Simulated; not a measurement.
Rock-salt TiN, treated with LC-ωPBE (plane waves, PAW).

Input:

Input:
```yaml
crystal:
  lattice:
    - [0.0, 2.0518981284, 2.0518981284]
    - [2.0518981284, 0.0, 2.0518981284]
    - [2.0518981284, 2.0518981284, 0.0]
  atoms:
    - { symbol: Ti, position: [0.0, 0.0, 0.0] }
    - { symbol: N, position: [0.5, 0.5, 0.5] }
basis:
  ecutwfc: 460
  ecutrho_ratio: 4
  xc_grid: 2
kpoints:
  mp_grid: { grid: [12, 12, 12] }
hamiltonian:
  xc: lc_wpbe
  dispersion: none
  pseudopotentials: { kind: paw }
scf:
  occupations: { method: fermi_dirac, width: 0.05 }
  convergence: { dr2_threshold: 0.0000000002 }
output:
  forces: true
  stress: true
  eigenvalues: true
```

Excerpt of the program's output:

```
WARN output.stress: scf.exx.energy_threshold = 1e-6 eV is looser than the 2e-8 eV advised for a stress under a hybrid functional (1e-8 eV for each atom of the …
Crystal: 2 atoms, lattice volume = 17.278 Å³
Basis set: ecut = 460 eV, 387 PW (Γ), exchange–correlation on 48×48×48 points (8 copies of the dense FFT grid, shifted against one another)
Bands: 13, of which v1, the nominal top of the filled ones, is band 9 counted from 1 (8 counted from 0)
Symmetry: 48 space group operations
Space group: Fm-3m (ITA 225), of the structure as read, at distance tolerance 2.6e-5 Å
k-points: 72 of 1728
SCF iter   1: F=—  HF=-2886.929567 eV  |F-HF|=—  |Δ(HF+E_count)|=         —  Δρ=1.55e-3  dr2=1.31e-4
SCF iter   2: F=—  HF=-2886.929958 eV  |F-HF|=—  |Δ(HF+E_count)|=   3.91e-4  Δρ=7.87e-4  dr2=3.26e-5
  ...
SCF 1 converged in 5 iterations: F = -2886.930033 eV  dr2 = 1.75e-10
Crystal: 2 atoms, lattice volume = 17.278 Å³
Initial density: handed on by an earlier stage of this run
Functional: x = pbe(κ = 0.804, μ = 0.2195149727645171) + 1 (exact − pbe) at long range (ω = 0.7558904498503081 Å⁻¹), c = pbe(β = 0.06672455060314922)
SCF 2 converged in 7 iterations: F = -2887.230158 eV  dr2 = 1.79e-10
Crystal: 2 atoms, lattice volume = 17.278 Å³
SCF 3 converged in 7 iterations: F = -2887.285948 eV  dr2 = 1.51e-11
Crystal: 2 atoms, lattice volume = 17.278 Å³
SCF 4 converged in 8 iterations: F = -2887.289872 eV  dr2 = 8.52e-14
Crystal: 2 atoms, lattice volume = 17.278 Å³
SCF 5 converged in 6 iterations: F = -2887.290392 eV  dr2 = 1.87e-10
Crystal: 2 atoms, lattice volume = 17.278 Å³
SCF 6 converged in 5 iterations: F = -2887.291885 eV  dr2 = 1.99e-10
Crystal: 2 atoms, lattice volume = 17.278 Å³
Crystal: 2 atoms, lattice volume = 17.278 Å³
SCF iter   9: F=—  HF=-2887.294352 eV  |F-HF|=—  |Δ(HF+E_count)|=   4.44e-9  Δρ=2.31e-6  dr2=1.39e-9
SCF iter  10: F=-2887.294352 eV  HF=-2887.294352 eV  |F-HF|=2.73e-12  |Δ(HF+E_count)|=   1.14e-9  Δρ=1.35e-7  dr2=1.34e-11
SCF 8 converged in 10 iterations: F = -2887.294352 eV  dr2 = 1.34e-11
Free energy (F): -2887.294352 eV
Internal energy: -2887.293388 eV  (E = F + TS)
E sigma→0 (E₀):  -2887.293870 eV
Fermi energy:    19.776981 eV
--- Forces (eV/Å), atoms counted from 1 ---
  atom   1  Ti    -0.00000000    -0.00000000     0.00000000
  atom   2  N      0.00000000     0.00000000     0.00000000
--- Stress (GPa, compression-positive) ---
       21.031649      -0.000000       0.000000
       -0.000000      21.031649       0.000000
        0.000000       0.000000      21.031649
  P = ⅓ Tr σ = 21.0316 GPa (210.316 kbar)
```

The cell is one volume of an energy–volume scan, off the minimum.

The PAW data were made under PBE.

Note: the run has no spin polarisation, so it can have missed a magnetic state. The count of filled bands differs between k points, as in a metal. LC-ωPBE keeps full, unscreened exact exchange at long range, which suits metals badly: it wrongly suppresses the density of states at the Fermi level.
